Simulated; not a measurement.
Nudged elastic band run: BH$_{5}$OS

The input (input.yaml):

```yaml
crystal:
  periodic: [false, false, false]
  atoms:
    - { symbol: B, position_ang: [-0.630699, -0.14505, -1.169859] }
    - { symbol: O, position_ang: [0.403373, 0.679895, -1.402619] }
    - { symbol: H, position_ang: [-0.393429, -1.314905, -1.05678] }
    - { symbol: H, position_ang: [-1.755237, 0.278915, -1.104307] }
    - { symbol: H, position_ang: [1.372462, 0.220231, 1.526181] }
    - { symbol: S, position_ang: [0.389841, 0.009782, 2.403951] }
    - { symbol: H, position_ang: [0.167125, 1.590026, -1.48946] }
    - { symbol: H, position_ang: [0.446666, -1.318795, 2.292892] }
basis:
  gaussian: { orbitals: def2-SVP }
hamiltonian:
  xc: hf
neb:
  order_check: false
  images: 7
  f_tol: 0.05
  max_iterations: 60
  final_atoms:
    - { symbol: B, position_ang: [-0.87816387, -0.61011934, -0.04684002] }
    - { symbol: O, position_ang: [1.12721468, 0.9653806, -0.93140884] }
    - { symbol: H, position_ang: [-0.45410821, -1.52073741, -0.68713231] }
    - { symbol: H, position_ang: [-1.64594789, 0.1889253, -0.4929867] }
    - { symbol: H, position_ang: [1.38433137, 1.27472298, -0.07464387] }
    - { symbol: S, position_ang: [-0.55835947, -0.48634454, 1.72622718] }
    - { symbol: H, position_ang: [0.76509867, 1.71750304, -1.37571525] }
    - { symbol: H, position_ang: [0.26003672, -1.52923163, 1.8824988] }
  initial_path:
    images:
      - { positions_ang: [[-0.630699, -0.14505, -1.169859], [0.403373, 0.679895, -1.402619], [-0.393429, -1.314905, -1.05678], [-1.755237, 0.278915, -1.104307], [1.372462, 0.220231, 1.526181], [0.389841, 0.009782, 2.403951], [0.167125, 1.590026, -1.48946], [0.446666, -1.318795, 2.292892]] }
      - { positions_ang: [[-0.62778639, -0.18808137, -0.99372216], [0.50405834, 0.66596948, -1.26023695], [-0.40368069, -1.3417303, -0.98606217], [-1.71113987, 0.2824636, -1.00589304], [1.25898732, 0.32051524, 1.25341086], [0.25298327, -0.01578403, 2.22246601], [0.25090441, 1.567404, -1.38763413], [0.4757756, -1.29065762, 2.15767058]] }
      - { positions_ang: [[-0.62487377, -0.23111274, -0.81758532], [0.60474369, 0.65204396, -1.1178549], [-0.41393238, -1.3685556, -0.91534433], [-1.66704273, 0.28601221, -0.90747908], [1.14551264, 0.42079949, 0.98064072], [0.11612553, -0.04135007, 2.04098102], [0.33468383, 1.544782, -1.28580826], [0.50488519, -1.26252024, 2.02244916]] }
      - { positions_ang: [[-0.62196116, -0.27414411, -0.64144847], [0.70542903, 0.63811844, -0.97547286], [-0.42418407, -1.3953809, -0.8446265], [-1.6229456, 0.28956081, -0.80906512], [1.03203796, 0.52108373, 0.70787058], [-0.0207322, -0.0669161, 1.85949603], [0.41846324, 1.52216, -1.1839824], [0.53399479, -1.23438287, 1.88722774]] }
      - { positions_ang: [[-0.61904854, -0.31717549, -0.46531163], [0.80611438, 0.62419292, -0.83309081], [-0.43443576, -1.4222062, -0.77390867], [-1.57884846, 0.29310942, -0.71065116], [0.91856328, 0.62136798, 0.43510044], [-0.15758994, -0.09248214, 1.67801104], [0.50224266, 1.499538, -1.08215653], [0.56310439, -1.20624549, 1.75200632]] }
      - { positions_ang: [[-0.68382737, -0.39041145, -0.36069373], [0.88638945, 0.70948984, -0.85767032], [-0.43935387, -1.446839, -0.75221458], [-1.59562332, 0.26706339, -0.65623505], [1.0350053, 0.78470673, 0.30766437], [-0.25778232, -0.19094774, 1.69006507], [0.56795666, 1.55402926, -1.15554621], [0.48733747, -1.28699202, 1.78462944]] }
      - { positions_ang: [[-0.74860621, -0.46364741, -0.25607582], [0.96666453, 0.79478676, -0.88224982], [-0.44427199, -1.47147181, -0.73052049], [-1.61239818, 0.24101736, -0.60181893], [1.15144732, 0.94804548, 0.18022829], [-0.3579747, -0.28941334, 1.70211911], [0.63367067, 1.60852052, -1.22893589], [0.41157055, -1.36773856, 1.81725256]] }
      - { positions_ang: [[-0.81338504, -0.53688337, -0.15145792], [1.04693961, 0.88008368, -0.90682933], [-0.4491901, -1.49610461, -0.7088264], [-1.62917303, 0.21497133, -0.54740281], [1.26788934, 1.11138423, 0.05279221], [-0.45816709, -0.38787894, 1.71417314], [0.69938467, 1.66301178, -1.30232557], [0.33580364, -1.44848509, 1.84987568]] }
      - { positions_ang: [[-0.87816387, -0.61011934, -0.04684002], [1.12721468, 0.9653806, -0.93140884], [-0.45410821, -1.52073741, -0.68713231], [-1.64594789, 0.1889253, -0.4929867], [1.38433137, 1.27472298, -0.07464387], [-0.55835947, -0.48634454, 1.72622718], [0.76509867, 1.71750304, -1.37571525], [0.26003672, -1.52923163, 1.8824988]] }
```

Command:

```bash
$ dft run input.yaml --threads 1 --pin off --max-ram 2048MiB --backend cpu --events-out ev --progress --plain --runs-dir out
```

Output, in part (warnings, iteration lines, the closing report on the highest movable image, with atoms numbered from 0):

```
NEB end point (image 0): max|allowed force component| = 1.990e-2 eV/Å (the criterion of neb.relax_end_points is 1.000e-2)
NEB end point (image 8): max|allowed force component| = 1.348e-2 eV/Å (the criterion of neb.relax_end_points is 1.000e-2)
NEB iter   1: max|band force component| = 5.516e0 eV/Å  barrier→ = 2.4402 eV  barrier← = 1.8233 eV  Δτ_max = 0.2000 Å  (303 SCF iters)
NEB iter   2: max|band force component| = 3.142e0 eV/Å  barrier→ = 2.1364 eV  barrier← = 1.5195 eV  Δτ_max = 0.2000 Å  (222 SCF iters)
NEB iter   3: max|band force component| = 5.045e0 eV/Å  barrier→ = 1.8103 eV  barrier← = 1.1934 eV  Δτ_max = 0.1001 Å  (229 SCF iters)
NEB iter   4: max|band force component| = 1.173e0 eV/Å  barrier→ = 1.5910 eV  barrier← = 0.9741 eV  Δτ_max = 0.1038 Å  (221 SCF iters)
NEB iter   5: max|band force component| = 6.110e-1 eV/Å  barrier→ = 1.4819 eV  barrier← = 0.8650 eV  Δτ_max = 0.1941 Å  (224 SCF iters)
NEB iter   6: max|band force component| = 1.314e0 eV/Å  barrier→ = 1.7896 eV  barrier← = 1.1727 eV  Δτ_max = 0.1008 Å  (230 SCF iters)
NEB iter   7: max|band force component| = 1.526e0 eV/Å  barrier→ = 1.5299 eV  barrier← = 0.9131 eV  CI = image 4  Δτ_max = 0.1744 Å  (222 SCF iters)
NEB iter   8: max|band force component| = 5.292e-1 eV/Å  barrier→ = 1.7749 eV  barrier← = 1.1580 eV  CI = image 4  Δτ_max = 0.0630 Å  (228 SCF iters)
NEB iter   9: max|band force component| = 2.176e-1 eV/Å  barrier→ = 1.7764 eV  barrier← = 1.1595 eV  CI = image 4  Δτ_max = 0.0323 Å  (232 SCF iters)
NEB iter  10: max|band force component| = 1.163e-1 eV/Å  barrier→ = 1.7742 eV  barrier← = 1.1573 eV  CI = image 4  Δτ_max = 0.0161 Å  (231 SCF iters)
NEB iter  11: max|band force component| = 5.590e-2 eV/Å  barrier→ = 1.7735 eV  barrier← = 1.1567 eV  CI = image 4  Δτ_max = 0.0126 Å  (222 SCF iters)
NEB iter  12: max|band force component| = 5.241e-2 eV/Å  barrier→ = 1.7730 eV  barrier← = 1.1561 eV  CI = image 4  Δτ_max = 0.0085 Å  (208 SCF iters)
NEB iter  13: max|band force component| = 2.852e-2 eV/Å  barrier→ = 1.7728 eV  barrier← = 1.1559 eV  CI = image 4  Δτ_max = 0.0000 Å  (463 SCF iters)
Total energy: -13599.02687144 eV, -499.7550197740 hartree
Atom 0 at    -0.525583    -0.241713    -0.488047 Å, force    -0.028892    -0.015288     0.005632 eV/Å
Atom 1 at     0.710835     0.587617    -0.768262 Å, force    -0.001785     0.012444    -0.002223 eV/Å
Atom 2 at    -0.420730    -1.392145    -0.798606 Å, force     0.006531     0.010197    -0.001726 eV/Å
Atom 3 at    -1.556957     0.345024    -0.675994 Å, force     0.018864    -0.001365     0.007415 eV/Å
Atom 4 at     0.767507     0.573217     0.496207 Å, force     0.022001     0.012458     0.005814 eV/Å
Atom 5 at    -0.120702    -0.101948     1.619335 Å, force    -0.015720    -0.011050     0.004600 eV/Å
Atom 6 at     0.525568     1.433645    -1.152349 Å, force     0.001131    -0.007677    -0.015293 eV/Å
Atom 7 at     0.620164    -1.203598     1.767715 Å, force    -0.002131     0.000280    -0.004220 eV/Å
Dipole moment:     0.249835     0.294879    -0.096247 e Å
```

The forces met the threshold. Neighbouring images differ by up to 1.2 eV, so the band resolves the path poorly. A vibrational analysis at the climbing image gives one clearly imaginary mode, 1768i cm⁻¹: a first-order saddle point. The orbitals stay closed-shell, which can raise the energy where a bond breaks towards radicals; this wasn't checked here.

Final band (atoms are numbered from 1 in the order of the input):

| image | path coordinate (Å) | energy (kJ/mol) | B1–O2 (Å) | H5–S6 (Å) | B1–S6 (Å) |
| --- | --- | --- | --- | --- | --- |
| 0 | 0.00 | 0.0 | 1.34 | 1.33 | 3.72 |
| 1 | 0.59 | 1.0 | 1.34 | 1.33 | 3.53 |
| 2 | 1.18 | 9.5 | 1.35 | 1.33 | 3.14 |
| 3 | 1.78 | 54.7 | 1.38 | 1.35 | 2.62 |
| 4 | 2.37 | 171.0 | 1.51 | 1.58 | 2.15 |
| 5 | 2.84 | 86.8 | 1.67 | 2.11 | 1.96 |
| 6 | 3.32 | 63.8 | 1.81 | 2.60 | 1.88 |
| 7 | 3.80 | 61.5 | 2.26 | 2.91 | 1.83 |
| 8 | 4.28 | 59.5 | 2.70 | 3.18 | 1.81 |

The run took 4.6 min on 1 CPU thread of a shared host.
